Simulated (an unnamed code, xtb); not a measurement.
Pulling on the N1–H2 bond in NH2 (SMILES [NH2]) (multiplicity 2 held, fragments rigid). Energies count from the point at 1.028 Å.
Geometry at that point (charge 0, multiplicity 2):
```
atom    x (Å)    y (Å)   z (Å)
----  -------  -------  ------
N     -0.0006   0.1419  0.0000
H     -0.8040  -0.5001  0.0000
H      0.8084  -0.4930  0.0000
```

U- levels take the lowest unrestricted solution at each point, which mixes spins at long bonds. Active spaces are followed from a long bond inwards. Full CI gives the lowest state of the spin. Left out are points that failed, MP2 points that dive below the minimum, coupled-cluster points behind a jump of the amplitudes or a sharp parting from full CI or MRCI, small-basis points behind a change of solution, and semi-empirical points at long bonds. Curves can end on different states.

Correlated levels freeze the cores.

Programs: the unnamed code with Gaussian orbitals; xtb for the GFN methods. Each number belongs to the level named beside it. The GFN methods have no spin term and hold the electronic entropy of 300 K.

Energies in kcal/mol.

```csv
R (Å),GFN2-xTB,U-SCS-MP2/cc-pVDZ,"FIC-MRCISD on CASSCF(3,3)/cc-pVDZ",FCI/cc-pVDZ
0.823,29.4,35.0,35.4,35.7
0.926,5.0,7.2,7.5,7.6
1.028,0.0,0.0,0.0,0.0
1.131,4.3,3.7,3.2,3.1
1.234,12.7,12.9,11.6,11.5
1.388,28.0,33.5,27.9,27.8
1.543,43.8,59.2,44.0,43.9
1.800,68.2,79.9,65.0,65.2
2.057,87.8,86.3,77.4,78.0
2.365,105.0,88.6,84.2,85.1
2.777,119.1,89.4,87.1,88.1
3.291,left out,89.7,88.0,89.1
```

Doubts at one or more of the structures used: a spin-contaminated determinant (U-SCS-MP2/cc-pVDZ).
